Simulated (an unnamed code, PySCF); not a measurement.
Species: sum formula SiN$_{2}$H$_{4}$Cl, net charge 0, doublet state. It need not be the lowest isomer of its formula. SMILES: N[Si](N)Cl
Coordinates optimised at B3LYP-D3(BJ)/def2-TZVP (unnamed code):
```
Si
N 1 1.7085
H 2 1.0070 1 121.16
H 2 1.0107 3 112.35 1 153.64
N 1 1.7172 2 105.89 3 -166.81
H 5 1.0083 1 119.99 2 -158.79
H 5 1.0091 6 111.98 1 147.65
Cl 1 2.1058 2 116.60 3 78.06
```
Charge 0, spin multiplicity 2.


Property: enthalpy of formation at 298 K (from the atomisation energy, B3LYP-D3(BJ)/def2-TZVP harmonic zero-point and thermal terms from PySCF, and the atoms' enthalpies of formation in the G2/97 table, which holds older values for B and Si; no spin-orbit terms, and no core term in the frozen-core levels), in kcal/mol. Correlated levels leave the core frozen unless marked. UHF or UKS for open shells. No spin-orbit coupling. Non-relativistic. The coupled-cluster limit lacks core correlation, which all-electron functionals hold. CBS(X,Y): correlation extrapolated as X^-3; Hartree-Fock from the larger set.

```tsv
level	program	enthalpy of formation at 298 K (kcal/mol)	minus last row
BLYP/def2-TZVPD	unnamed code	-38.4	6.1
PBE0/def2-SVP	unnamed code	-29.3	15.2
B2PLYP-D4/def2-TZVPD	unnamed code + dftd4	-36.6	7.9
PBE-QIDH/def2-TZVPD	unnamed code	-31.9	12.6
RPA@PBE/cc-pV(Q+d)Z	unnamed code	-8.2	36.3
RI-MP2/aug-cc-pV(T+d)Z	unnamed code	-36.4	8.1
CCSD(T)/CBS(aug-cc-pV(T+d)Z,aug-cc-pV(Q+d)Z)	unnamed code	-44.5	0.0
```
